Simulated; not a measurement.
Bulk modulus (GPa) of 23 elemental metals, computed with HSE06 (PAW) and with PBE0 (PAW). The set holds measured phases with no doubt noted on the run or the magnetic state but for the caveats below. 1 more of the class have both values but aren't in it, for one of these reasons: built or high-temperature cells, doubts on the run or the magnetic state, unlike cells, values of zero, layered or molecular crystals. Solids without a value at one level (not run, failed, or a magnetic order lost), or held back for tests, aren't counted.

All rows, in order of the shift (worked out from unrounded values):

```json
[
 {"solid": "fcc Sr", "HSE06": "11.5", "PBE0": "10.7", "shift (%)": "-7.1"},
 {"solid": "bcc Ta", "HSE06": "198", "PBE0": "185", "shift (%)": "-6.6"},
 {"solid": "fcc Pt", "HSE06": "277", "PBE0": "270", "shift (%)": "-2.3"},
 {"solid": "fcc Ag", "HSE06": "86.5", "PBE0": "85.7", "shift (%)": "-1.0"},
 {"solid": "bcc Li", "HSE06": "13.4", "PBE0": "13.3", "shift (%)": "-0.3"},
 {"solid": "bcc K", "HSE06": "3.47", "PBE0": "3.46", "shift (%)": "-0.3"},
 {"solid": "bcc Rb", "HSE06": "2.70", "PBE0": "2.70", "shift (%)": "-0.1"},
 {"solid": "bcc Mo", "HSE06": "293", "PBE0": "292", "shift (%)": "-0.1"},
 {"solid": "fcc Ir", "HSE06": "397", "PBE0": "397", "shift (%)": "+0.1"},
 {"solid": "bcc W", "HSE06": "335", "PBE0": "336", "shift (%)": "+0.2"},
 {"solid": "bcc Na", "HSE06": "7.53", "PBE0": "7.55", "shift (%)": "+0.3"},
 {"solid": "fcc Pd", "HSE06": "175", "PBE0": "176", "shift (%)": "+0.6"},
 {"solid": "fcc Al", "HSE06": "82.6", "PBE0": "83.2", "shift (%)": "+0.8"},
 {"solid": "fcc Au", "HSE06": "146", "PBE0": "148", "shift (%)": "+1.0"},
 {"solid": "bcc Cs", "HSE06": "1.92", "PBE0": "1.94", "shift (%)": "+1.0"},
 {"solid": "fcc Cu", "HSE06": "129", "PBE0": "130", "shift (%)": "+1.2"},
 {"solid": "fcc Rh", "HSE06": "291", "PBE0": "294", "shift (%)": "+1.3"},
 {"solid": "bcc V", "HSE06": "207", "PBE0": "211", "shift (%)": "+2.1"},
 {"solid": "bcc Fe", "HSE06": "166", "PBE0": "170", "shift (%)": "+2.1"},
 {"solid": "fcc Pb", "HSE06": "42.2", "PBE0": "43.5", "shift (%)": "+3.3"},
 {"solid": "fcc Ca", "HSE06": "17.3", "PBE0": "17.9", "shift (%)": "+3.8"},
 {"solid": "bcc Ba", "HSE06": "7.98", "PBE0": "8.45", "shift (%)": "+5.8"},
 {"solid": "bcc Nb", "HSE06": "180", "PBE0": "197", "shift (%)": "+9.5"}
]
```

The shift from HSE06 to PBE0 has a median of +0.6 %, and eight in ten lie between -2.0 % and +3.7 %; PBE0 is the larger in 15 of 23. Each level is at its own cell, so the shift holds the change of volume too. Hybrids converge slowly with the k-mesh in metals, and convergence of these fits with the mesh isn't shown. The largest shifts have opposite signs in closely alike metals (bcc Nb and Ta, fcc Sr and Ca), so they may be partly numerical and shouldn't be read as trends of the functionals; nor should the sign of shifts of a percent or so.

The program's runs of these crystals have no spin polarisation, but for bcc Fe. A magnetic state wasn't tried for fcc Pd, bcc V, fcc Pt, fcc Rh with meta-GGA or hybrid levels, which favour moments.

Density-functional runs with spin start from parallel moments for bcc Fe.

Spin–orbit coupling is left out, also for the solids with elements from indium on (bcc Ta, fcc Pt, bcc Ba, bcc W, fcc Ir, bcc Cs, fcc Pb, fcc Au); its size isn't shown.

Each level is taken at its own relaxed cell. The program's density-functional and Hartree–Fock values are scalar-relativistic unless marked +SOC, with PAW data made under PBE.
